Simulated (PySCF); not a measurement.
C3H5N3.
Atom-mapped SMILES: `[CH3:1][c:2]1[cH:3][n:4][n:5][nH:6]1` (hydrogens: H7, H8, H9 on C1; H10 on C3; H11 on N6)

Structure used (PBE0-D3(BJ)/def2-SVP), in Å, numbered top down from 1:
```
atom  x, y, z in Å
C1    -1.308    0.131   -0.709
C2    -0.007    0.040    0.001
C3     0.763    0.959    0.685
N4     1.876    0.340    1.154
N5     1.850   -0.900    0.808
N6     0.727   -1.094    0.116
H7    -1.630    1.178   -0.768
H8    -1.239   -0.259   -1.737
H9    -2.097   -0.434   -0.187
H10    0.574    2.016    0.859
H11    0.523   -2.015   -0.251
```

Level of theory: TDDFT wB97X-D/def2-SVPD, vertical, gas phase, core orbitals frozen in the response (PySCF).

Kohn–Sham orbitals with the atoms that hold most of them (Löwdin shares over 4%, at most four atoms; ? is withheld):

```csv
orbital,ε (eV),atoms
LUMO+2,3.02,"H11 40%, N6 13%, C3 8%, H7 8%"
LUMO+1,2.01,"C1 32%, H11 14%, H8 10%, C2 10%"
LUMO,1.71,?
HOMO,-9.25,"C3 26%, C2 26%, N5 24%, N6 7%"
HOMO-1,-9.51,?
HOMO-2,-10.58,"N4 34%, N6 34%, C3 12%, N5 10%"
HOMO-3,-11.50,"N5 50%, N4 27%, C3 6%, C2 5%"
```

Q: Give the leading atoms of the HOMO-1.

A: N4 (bonded to C and N) 50%; N5 (bonded to 2 N) 26%; C3 (bonded to C, N and H) 10%; N6 (bonded to C, N and H) 8%. By element: nitrogen 85%, carbon 10% or more.

Q: Which atoms hold the LUMO, and with what shares?

A: N5 (bonded to 2 N) 27%; N6 (bonded to C, N and H) 19%; C2 (bonded to 2 C and N) 18%; N4 (bonded to C and N) 15%. By element: nitrogen 62%, carbon 18% or more.

Q: The HOMO–LUMO gap is 10.95 eV. Where does the response calculation put the lowest singlet, and from which orbitals?

A: S1 is at 5.80 eV (f = 0.0085), 5.15 eV below the gap, made of HOMO-1→LUMO (94%). Its leading pair isn't HOMO and LUMO; the energies of that pair differ by 11.22 eV. Without the coupling terms of the response equations the lowest excitation would equal the gap.

Q: One configuration dominates each of S1, S2, S3 and S7. Which, and how do the shares of the two leading atoms of either orbital change from the occupied to the empty one?

A: 
- S1 (5.80 eV, f 0.0085), HOMO-1→LUMO (94%): N4 50% → 15%, N5 26% → 27%, N6 8% → 19%
- S2 (6.67 eV, f 0.173), HOMO→LUMO (89%): C3 26% → at most 16%, C2 26% → 18%, N5 24% → 27%, N6 7% → 19%
- S3 (7.19 eV, f 0.0019), HOMO→LUMO+1 (91%): C3 26% → at most 10%, C2 26% → 10%, C1 at most 8% → 32%, H11 at most 8% → 14%
- S7 (7.89 eV, f 0.0036), HOMO-1→LUMO+1 (79%): N4 50% → at most 10%, N5 26% → at most 10%, C1 at most 6% → 32%, H11 at most 6% → 14%

On an Arm Neoverse V1 with one thread, on a shared host, this took 74 s wall (grids of density and orbitals included) and 0.75 GiB of memory at its peak.
